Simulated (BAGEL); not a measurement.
**singlet [SiN2H5]+, step by step**

Aim: a single-point energy (singlet [SiN2H5]+, HF/6-31G*), then the energy (doublet SiN2H5, NEVPT2(3,3)/6-31G*), then the energy (doublet SiN2H5, CASPT2(3,3)/6-31G*) of H5N2Si. 

The results are computed with BAGEL 1.2.2.

### 1 The system as given

The species is [SiN2H5]+ (8 atoms), meant as a singlet with charge +1. As SMILES of the parent species, `N[SiH]N`. The N1–H4 distance was set to 1.613 Å, away from the relaxed value. That shape belongs to the parent species and isn't relaxed for this state. At this shape a bond of the SMILES string is far longer than usual.

Bond lengths: N1–Si2 1.713 Å, Si2–N3 1.720 Å, N1–H5 1.005 Å, Si2–H6 1.504 Å, N3–H7 1.008 Å, N3–H8 1.008 Å. Angles: N1–Si2–N3 106.1°, N1–Si2–H6 117.2°, N3–Si2–H6 103.6°, Si2–N1–H5 121.8°, Si2–N3–H7 120.2°, Si2–N3–H8 119.6°, H7–N3–H8 111.5°. A long bond or contact: N1–H4 1.613 Å.

### 2 A single-point energy at HF/6-31G(d) (density fitting with svp-jkfit, spherical functions) (run 1)

input.json

```json
{ "bagel": [

{
  "title": "molecule",
  "basis": "6-31gs.json",
  "df_basis": "svp-jkfit",
  "geometry": [
    { "atom": "N", "xyz": [    -1.04403400,     1.71709775,    -1.90958715 ] },
    { "atom": "Si", "xyz": [     1.89392321,     1.63735131,    -0.55351968 ] },
    { "atom": "N", "xyz": [     2.38865351,    -1.44762659,     0.34561201 ] },
    { "atom": "H", "xyz": [    -3.43533312,     0.27306543,    -0.68899415 ] },
    { "atom": "H", "xyz": [    -1.55350416,     3.09149556,    -3.11617728 ] },
    { "atom": "H", "xyz": [     2.25051453,     3.10037728,     1.85739291 ] },
    { "atom": "H", "xyz": [     2.27772658,    -2.84866954,    -0.93996867 ] },
    { "atom": "H", "xyz": [     3.67253343,    -1.84050065,     1.69563235 ] }
  ]
},

{
  "title": "hf",
  "charge": 1
},

{
  "title": "print",
  "file": "orbitals.molden",
  "orbitals": true
}

]}
```

The basis set 6-31G* is read from a file made from the Basis Set Exchange's data (not shown).

Command:

```
$ BAGEL_NUM_THREADS=1 BAGEL input.json > input.out
```

What it wrote:

```text
* using 1 threads per process

  ===============================================================
  ===============================================================

  *** Geometry ***

  { "atom" : "N", "xyz" : [     -1.044034,      1.717098,     -1.909587 ] },
  { "atom" : "Si", "xyz" : [      1.893923,      1.637351,     -0.553520 ] },
  { "atom" : "N", "xyz" : [      2.388654,     -1.447627,      0.345612 ] },
  { "atom" : "H", "xyz" : [     -3.435333,      0.273065,     -0.688994 ] },
  { "atom" : "H", "xyz" : [     -1.553504,      3.091496,     -3.116177 ] },
  { "atom" : "H", "xyz" : [      2.250515,      3.100377,      1.857393 ] },
  { "atom" : "H", "xyz" : [      2.277727,     -2.848670,     -0.939969 ] },
  { "atom" : "H", "xyz" : [      3.672533,     -1.840501,      1.695632 ] },

  Number of auxiliary basis functions:      372

  Since a DF basis is specified, we compute 2- and 3-index integrals:
    o Being stored without compression. Storage requirement is 0.009 GB

  Number of basis functions:       56
  Number of electrons      :       33

    * METHOD: MOLECULE                             0.14

  *** RHF ***

  === Nuclear Repulsion ===
   108.8944622100

      * DIIS with orbital gradients will be used.

  === RHF iteration (6-31gs.json) ===
      0       -400.08200777          0.03183986           0.02
      1       -400.23358354          0.02206383           0.04
      2       -400.34311478          0.00208414           0.03
      3       -400.34485068          0.00055382           0.02
      4       -400.34496221          0.00027090           0.03
      5       -400.34499270          0.00007092           0.02
      6       -400.34499805          0.00002647           0.02
      7       -400.34499878          0.00000942           0.02
      8       -400.34499890          0.00000356           0.02
      9       -400.34499891          0.00000201           0.03
     10       -400.34499892          0.00000091           0.02
     11       -400.34499892          0.00000034           0.03
     12       -400.34499892          0.00000015           0.02
     13       -400.34499892          0.00000008           0.02
     14       -400.34499892          0.00000003           0.02
     15       -400.34499892          0.00000001           0.02
     16       -400.34499892          0.00000001           0.02
    * SCF iteration converged.

    * Permanent dipole moment:
           (   -0.221496,    -0.270718,     0.155711) a.u.

    * METHOD: HF                                   0.52

    * METHOD: PRINT                                0.01

  ===============================================================
```

Wall time 0.83 s (1 thread of Arm Neoverse V1, shared host); peak memory 0.15 GiB.

### 3 Doublet neutral SiN2H5: a single-point energy at NEVPT2(3,3)/6-31G(d) (density fitting with svp-jkfit, spherical functions) (run 2)

input.json

```json
{ "bagel" : [

{
  "title" : "molecule",
  "basis" : "6-31gs.json",
  "df_basis" : "svp-jkfit",
  "angstrom" : false,
  "geometry" : [
    { "atom" : "N", "xyz" : [ -1.04403400,  1.71709775, -1.90958715 ] },
    { "atom" : "Si", "xyz" : [  1.89392321,  1.63735131, -0.55351968 ] },
    { "atom" : "N", "xyz" : [  2.38865351, -1.44762659,  0.34561201 ] },
    { "atom" : "H", "xyz" : [ -3.43533312,  0.27306543, -0.68899415 ] },
    { "atom" : "H", "xyz" : [ -1.55350416,  3.09149556, -3.11617728 ] },
    { "atom" : "H", "xyz" : [  2.25051453,  3.10037728,  1.85739291 ] },
    { "atom" : "H", "xyz" : [  2.27772658, -2.84866954, -0.93996867 ] },
    { "atom" : "H", "xyz" : [  3.67253343, -1.84050065,  1.69563235 ] }
  ]
},
{ "title" : "hf", "charge" : 1 },
{ "title" : "casscf", "nstate" : 1, "nact" : 3, "nclosed" : 15, "nspin" : 1, "active" : [14, 17, 18], "maxiter" : 200, "natocc" : true },
{
  "title" : "nevpt2",
  "nstate" : 1,
  "nact" : 3,
  "nclosed" : 15,
  "nspin" : 1,
  "active" : [14, 17, 18],
  "maxiter" : 200,
  "natocc" : true,
  "ncore" : 7
},
{ "title" : "print", "file" : "orbitals.molden", "orbitals" : true }

]}
```

The basis set 6-31G* is read from a file made from the Basis Set Exchange's data (not shown).

Command:

```
$ BAGEL_NUM_THREADS=1 BAGEL input.json > input.out
```

What it wrote:

```text
* using 1 threads per process

  ===============================================================
  ===============================================================

  *** Geometry ***

  { "atom" : "N", "xyz" : [     -1.044034,      1.717098,     -1.909587 ] },
  { "atom" : "Si", "xyz" : [      1.893923,      1.637351,     -0.553520 ] },
  { "atom" : "N", "xyz" : [      2.388654,     -1.447627,      0.345612 ] },
[... 4 lines of this table left out ...]
  { "atom" : "H", "xyz" : [      3.672533,     -1.840501,      1.695632 ] },

  Number of auxiliary basis functions:      372

  Since a DF basis is specified, we compute 2- and 3-index integrals:
    o Being stored without compression. Storage requirement is 0.009 GB

[... 18 lines left out ...]
    * SCF iteration converged.
[... 1 line left out ...]
    * Permanent dipole moment:
[... 28 lines left out ...]
    * Second-order optimization converged. *
[... 11 lines left out ...]
     * ci vector, state   0, <S^2> = 0.7500
       2a.    -0.9642876436
       .a2    -0.2259010123
       aba    -0.0892848768
       a.2     0.0580029497
       .2a     0.0556965263

    * METHOD: CASSCF                               1.98

    * freezing 7 orbitals

  === DF-NEVPT2 calculation ===

    * 3-index integral transformation done
    * assembly done

      NEVPT2 correlation energy:   -0.3760505369      0.06

          (+0)     -0.2840824875
          (+0)'    -0.0262075359
          (+1)     -0.0158042184
          (+1)'    -0.0007066471
          (+2)     -0.0005453867
          (-1)     -0.0435209156
          (-1)'    -0.0017607948
          (-2)     -0.0034225509

      NEVPT2 total energy:       -401.0205743730

    * METHOD: NEVPT2                               0.11

    * METHOD: PRINT                                0.01

  ===============================================================
```

It took 2.9 s on 1 thread of Arm Neoverse V1, shared host; peak memory 0.15 GiB.

### 4 Doublet neutral SiN2H5: the energy at CASPT2(3,3)/6-31G(d) (density fitting with svp-jkfit, spherical functions) (run 3)

caspt2.json

```json
{ "bagel" : [

{
  "title" : "molecule",
  "basis" : "6-31gs.json",
  "df_basis" : "svp-jkfit",
  "geometry" : [
    { "atom" : "N", "xyz" : [ -1.04403400,  1.71709775, -1.90958715 ] },
    { "atom" : "Si", "xyz" : [  1.89392321,  1.63735131, -0.55351968 ] },
    { "atom" : "N", "xyz" : [  2.38865351, -1.44762659,  0.34561201 ] },
    { "atom" : "H", "xyz" : [ -3.43533312,  0.27306543, -0.68899415 ] },
    { "atom" : "H", "xyz" : [ -1.55350416,  3.09149556, -3.11617728 ] },
    { "atom" : "H", "xyz" : [  2.25051453,  3.10037728,  1.85739291 ] },
    { "atom" : "H", "xyz" : [  2.27772658, -2.84866954, -0.93996867 ] },
    { "atom" : "H", "xyz" : [  3.67253343, -1.84050065,  1.69563235 ] }
  ]
},
{ "title" : "hf", "charge" : 1 },
{ "title" : "casscf", "nstate" : 1, "nact" : 3, "nclosed" : 15, "nspin" : 1, "active" : [14, 17, 18], "maxiter" : 200, "natocc" : true },
{ "title" : "print", "file" : "orbitals.molden", "orbitals" : true },
{ "title" : "smith", "method" : "caspt2", "ms" : true, "xms" : true, "sssr" : true, "shift" : 0.2, "shift_imag" : true, "ncore" : 7 }

]}
```

The basis set 6-31G* is read from a file made from the Basis Set Exchange's data (not shown).

Command:

```
$ BAGEL_NUM_THREADS=1 BAGEL caspt2.json > caspt2.out
```

What it wrote:

```text
* using 1 threads per process

  ===============================================================
  ===============================================================

  *** Geometry ***

  { "atom" : "N", "xyz" : [     -1.044034,      1.717098,     -1.909587 ] },
  { "atom" : "Si", "xyz" : [      1.893923,      1.637351,     -0.553520 ] },
  { "atom" : "N", "xyz" : [      2.388654,     -1.447627,      0.345612 ] },
[... 4 lines of this table left out ...]
  { "atom" : "H", "xyz" : [      3.672533,     -1.840501,      1.695632 ] },

  Number of auxiliary basis functions:      372

  Since a DF basis is specified, we compute 2- and 3-index integrals:
    o Being stored without compression. Storage requirement is 0.009 GB

[... 18 lines left out ...]
    * SCF iteration converged.
[... 1 line left out ...]
    * Permanent dipole moment:
[... 28 lines left out ...]
    * Second-order optimization converged. *
[... 11 lines left out ...]
     * ci vector, state   0, <S^2> = 0.7500
[... 19 lines left out ...]
    * Zeroth order energy : state  0       -0.9581104002
[... 4 lines left out ...]
       #      aibj      arbs      arbi      airj      risj      airs      arst      rist         Etot      error   time
[... 2 lines left out ...]
       0  -0.28328  -0.00416  -0.04553  -0.01711  -0.00075  -0.02492  -0.00187  -0.00078   -0.3784010  0.0016932   0.03
       1  -0.28334  -0.00418  -0.04562  -0.01717  -0.00079  -0.02523  -0.00191  -0.00081   -0.3790516  0.0002265   0.03
       2  -0.28335  -0.00418  -0.04561  -0.01717  -0.00079  -0.02524  -0.00191  -0.00081   -0.3790672  0.0000399   0.03
       3  -0.28335  -0.00418  -0.04561  -0.01717  -0.00079  -0.02524  -0.00191  -0.00081   -0.3790676  0.0000068   0.03
       4  -0.28335  -0.00418  -0.04561  -0.01717  -0.00079  -0.02524  -0.00191  -0.00081   -0.3790676  0.0000013   0.03
       5  -0.28335  -0.00418  -0.04561  -0.01717  -0.00079  -0.02524  -0.00191  -0.00081   -0.3790676  0.0000002   0.03

      ------------------------------------------------------------------------------------------------------------------

    * CASPT2 energy : state  0     -401.0258176797
        w/o shift correction       -401.0235914167
        reference weight              0.8835718478

    * METHOD: SMITH                                0.26

  ===============================================================
```

Run time: 3.3 s. Hardware: 1 thread of Arm Neoverse V1, shared host; peak memory 0.15 GiB.

### 5 Results

```
                                   quantity          value
             run 1, HF/6-31G*: total energy  -400.34500 Eh
              run 1, HF/6-31G*: HOMO energy      -16.29 eV
              run 1, HF/6-31G*: LUMO energy       -6.16 eV
            run 1, HF/6-31G*: HOMO–LUMO gap       10.13 eV
doublet neutral SiN2H5, run 2: total energy  -401.02057 Eh
doublet neutral SiN2H5, run 3: total energy  -401.02582 Eh
```
